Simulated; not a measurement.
Born–Oppenheimer molecular dynamics of AlClH6Si (9 atoms, charge 0, multiplicity 1). It starts at the highest image of a converged band. Of that band: A vibrational analysis at the climbing image gives 2 clearly imaginary modes (1149i, 79i cm⁻¹): a point of higher order, so a lower path passes nearby.

Method: RKS PBE0-D4/def2-SVP.

```
ensemble                      : NVE (velocity Verlet)
time step                     : 0.5 fs
steps asked                   : 200
starting velocities drawn for : 300 K
seed                          : 2783
```

First frame:

```xyz
9
Properties=species:S:1:pos:R:3
Al 0.076 -0.174 -0.040
H 0.024 0.359 1.586
Cl 1.841 0.483 -0.989
H -1.366 -0.218 -0.656
Si 0.550 -2.556 1.010
H -0.458 -3.406 0.304
H 1.930 -2.888 0.544
H 0.454 -2.855 2.474
H 0.258 -0.744 1.522
```

(1) How far do the bonds stretch over the last three quarters of this one trajectory? (Pairs bonded in most of those frames.)

## Answers

(1) 
```json
{"bond": "Al1–H2", "mean (Å)": "1.597", "spread (Å)": "0.035", "shortest": "1.53", "longest": "1.65"}
{"bond": "Al1–Cl3", "mean (Å)": "2.123", "spread (Å)": "0.057", "shortest": "2.04", "longest": "2.21"}
{"bond": "Al1–H4", "mean (Å)": "1.595", "spread (Å)": "0.047", "shortest": "1.52", "longest": "1.67"}
{"bond": "Si5–H6", "mean (Å)": "1.493", "spread (Å)": "0.018", "shortest": "1.46", "longest": "1.53"}
{"bond": "Si5–H7", "mean (Å)": "1.497", "spread (Å)": "0.014", "shortest": "1.47", "longest": "1.53"}
{"bond": "Si5–H8", "mean (Å)": "1.500", "spread (Å)": "0.010", "shortest": "1.48", "longest": "1.52"}
{"bond": "Si5–H9", "mean (Å)": "1.519", "spread (Å)": "0.069", "shortest": "1.41", "longest": "1.64"}
```

Mean temperature of the second half: 1072 K. The conserved energy stayed within 0.12 meV per atom of its start (net change 0.0056 meV per atom), so the integration is sound. The kinetic energy rose, since the run started high on the potential surface and went downhill. It ends in pieces (AlClH2 + H4Si), so much of that is their flight and rotation, not heat. A run of 0.1 ps of so small a system gives no equilibrium averages. The orbitals stay closed-shell, which can raise the energy where a bond breaks towards radicals; this wasn't checked here.

The run took 5.1 min on 2 threads of Arm Neoverse V1, with other jobs on the host, peak memory 0.16 GiB.
